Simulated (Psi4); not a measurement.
# BHClO (SMILES O[B]Cl) at U-wB97M-V/cc-pVDZ (sweep point 3)

What is the vertical doublet–quartet gap of BHClO at U-wB97M-V/cc-pVDZ (sweep point 3)? 

The calculation is run with Psi4 1.11.

4 further runs of the same task are left out: 4 set aside as unsound or not needed.

### Step 1. The structure to begin with

The species is BHClO (4 atoms), meant as a doublet with charge 0. SMILES: `O[B]Cl`. The coordinates come from a PBE0-D4/def2-TZVP relaxation.

Bond lengths: O1–B2 1.334 Å, B2–Cl3 1.740 Å, O1–H4 0.961 Å. Angles: O1–B2–Cl3 122.2°, B2–O1–H4 113.5°.

### Step 2. A single-point energy at U-wB97M-V/cc-pVDZ (sweep point 3)

Input file job.in:

```
memory 1600 MB

molecule {
  0 2
  O      0.545600     0.191100    -0.589300
  B     -0.429900     0.065600     0.312600
  Cl    -0.557200    -1.323200     1.352900
  H      0.497000     1.006200    -1.096500
  units angstrom
  symmetry c1
}

set globals {
  basis                cc-pVDZ
  reference            uks
  puream               true
  scf_type             pk
  dft_radial_points    35
  dft_spherical_points 110
  maxiter              150
}

e = energy('wb97m-v')
```

Launch:

```
$ psi4 job.in job.out -n 1
```

job.out:

```text
[...]
  Running in c1 symmetry.
[...]
  Nuclear repulsion =   76.699725451239573
[...]
  Multiplicity = 2
[...]
  Nalpha       = 16
  Nbeta        = 15
[...]
    Number of basis functions: 51
[...]
   @UKS iter   1:  -560.74920332811712   -3.94153e-01   9.64591e-03 DIIS/ADIIS
[...]
   @UKS iter   9:  -560.84354886942424   -3.18958e-08   7.21931e-07 DIIS
[...]
   @S^2 Observed:                7.516853607E-01
[...]
    Orbital Energies [Eh]
    ---------------------
    Alpha Occupied:
       1A   -101.883716     2A    -19.400180     3A     -9.648117
       4A     -7.350744     5A     -7.344755     6A     -7.344073
       7A     -6.998264     8A     -1.196214     9A     -0.962423
      10A     -0.705675    11A     -0.560942    12A     -0.547746
      13A     -0.514545    14A     -0.437784    15A     -0.430384
      16A     -0.287534
    Alpha Virtual:
      17A      0.072402    18A      0.119053    19A      0.212029
      20A      0.262104    21A      0.325919    22A      0.359996
      23A      0.391267    24A      0.527214    25A      0.580156
[...]
  @UKS Final Energy:  -560.84354886942424
   => Energetics <=
    Nuclear Repulsion Energy =             76.6997254512395727
    One-Electron Energy =                -924.7575937010037705
    Two-Electron Energy =                 318.2420341508171191
    DFT Exchange-Correlation Energy =     -31.1561713586622631
    Empirical Dispersion Energy =           0.0000000000000000
    VV10 Nonlocal Energy =                  0.1284565881851094
    Total Energy =                       -560.8435488694242395
[...]
 Multipole Moments:
 ------------------------------------------------------------------------------------
     Multipole            Electronic (a.u.)      Nuclear  (a.u.)        Total (a.u.)
 ------------------------------------------------------------------------------------
 L = 1.  Multiply by 2.5417464519 to convert [e a0] to [Debye]
 Dipole X            :         -0.9963714            1.1680124            0.1716410
 Dipole Y            :         -0.8433492            1.4825614            0.6392122
 Dipole Z            :          1.4019560           -1.9754999           -0.5735439
 Magnitude           :                                                    0.8757885
[...]
```

It took 32 s on 1 thread of Intel Xeon Platinum 8275CL at 3.00GHz (Skylake/Cascade Lake), shared host; peak memory 0.36 GiB.

### Step 3. The quartet at the same level

Input file bclho.inp:

```
memory 1600 MB

molecule {
  0 4
  O      0.545600     0.191100    -0.589300
  B     -0.429900     0.065600     0.312600
  Cl    -0.557200    -1.323200     1.352900
  H      0.497000     1.006200    -1.096500
  symmetry c1
}

set {
  reference            uks
  puream               true
  scf_type             pk
  dft_radial_points    35
  dft_spherical_points 110
  maxiter              150
}

e = energy('wb97m-v/cc-pVDZ')
```

Launch:

```
$ psi4 -i bclho.inp -o bclho.out -n 1
```

bclho.out:

```text
[...]
  Running in c1 symmetry.
[...]
  Nuclear repulsion =   76.699725451239573
[...]
  Multiplicity = 4
[...]
  Nalpha       = 17
  Nbeta        = 14
[...]
    Number of basis functions: 51
[...]
   @UKS iter   1:  -560.40001299347853   -4.49624e-02   1.13358e-02 DIIS/ADIIS
[...]
   @UKS iter  12:  -560.55341931981980   -1.89518e-08   7.68384e-07 DIIS
[...]
   @S^2 Observed:                3.753036947E+00
[...]
    Orbital Energies [Eh]
    ---------------------
    Alpha Occupied:
       1A   -102.024636     2A    -19.334136     3A     -9.783905
       4A     -7.499082     5A     -7.480350     6A     -7.475022
       7A     -6.902988     8A     -1.140270     9A     -1.074126
      10A     -0.683359    11A     -0.610537    12A     -0.569479
      13A     -0.546732    14A     -0.503296    15A     -0.454717
      16A     -0.263871    17A     -0.144651
    Alpha Virtual:
      18A      0.149416    19A      0.196688    20A      0.268353
      21A      0.302967    22A      0.379448    23A      0.412425
      24A      0.510504    25A      0.533384    26A      0.579071
[...]
  @UKS Final Energy:  -560.55341931981980
   => Energetics <=
    Nuclear Repulsion Energy =             76.6997254512395727
    One-Electron Energy =                -923.3463429956817663
    Two-Electron Energy =                 317.1112287299047239
    DFT Exchange-Correlation Energy =     -31.1463592984163604
    Empirical Dispersion Energy =           0.0000000000000000
    VV10 Nonlocal Energy =                  0.1283287931340024
    Total Energy =                       -560.5534193198197954
[...]
 Multipole Moments:
 ------------------------------------------------------------------------------------
     Multipole            Electronic (a.u.)      Nuclear  (a.u.)        Total (a.u.)
 ------------------------------------------------------------------------------------
 L = 1.  Multiply by 2.5417464519 to convert [e a0] to [Debye]
 Dipole X            :         -1.1520654            1.1680124            0.0159470
 Dipole Y            :         -2.1879124            1.4825614           -0.7053510
 Dipole Z            :          2.4363027           -1.9754999            0.4608028
 Magnitude           :                                                    0.8426824
[...]
```

Run time: 40 s. Hardware: 1 thread of Intel Xeon Platinum 8275CL at 3.00GHz (Skylake/Cascade Lake), shared host; peak memory 0.36 GiB.

### Step 4. Results

Level: U-wB97M-V/cc-pVDZ (sweep point 3).

```
                                        quantity          value
                           doublet: total energy  -560.84355 Eh
                          doublet: dipole moment         2.23 D
     doublet: HOMO energy (highest over α and β)       -7.82 eV
      doublet: LUMO energy (lowest over α and β)        0.29 eV
                                   doublet: ⟨S²⟩          0.752
                           quartet: total energy  -560.55342 Eh
                          quartet: dipole moment         2.14 D
     quartet: HOMO energy (highest over α and β)       -3.94 eV
                                   quartet: ⟨S²⟩          3.753
vertical energy of the quartet above the doublet       7.895 eV
```

What this shows: At this shape the quartet lies 7.89 eV (762 kJ/mol) above the doublet.
